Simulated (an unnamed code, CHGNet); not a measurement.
Elastic constant C66 (GPa) of solids drawn from the class of elemental solids other than molecular ones, at two levels: the machine-learned potential CHGNet 0.3.0 (trained on PBE and PBE+U data), and r²SCAN (plane waves, PAW; the unnamed code).

```tsv
solid	CHGNet 0.3.0	r²SCAN
hcp Os	42.0	273
hcp Zn	13.6	88.6
hcp Mg	11.7	23.1
hcp Y	5.92	?
hcp Zr	6.94	44.1
hcp Tl	2.95	1.73
```

Question: Estimate the withheld r²SCAN value from the other rows.

Answer: One way: carry over the typical ratio. The ratios r²SCAN / CHGNet 0.3.0 of the other rows, in order: 0.586, 1.974, 6.354, 6.500, 6.515; median 6.354. hcp Y: 5.92 × 6.354 = 37.6 GPa; the run gives 23.9 GPa. The ratios spread from 0.586 to 6.515, so such an estimate is rough.

Of 6 rows, r²SCAN is the larger in 5 and the smaller in 1.

The unnamed code's runs of these crystals have no spin polarisation. Meta-GGAs and exact exchange favour moments, which can bear on hcp Y.

Spin–orbit coupling is left out, also for the solids with elements from indium on (hcp Os, hcp Tl); its size isn't shown.

Each level is taken at its own relaxed cell. The unnamed code's density-functional and Hartree–Fock values are scalar-relativistic unless marked +SOC, with PAW data made under PBE.
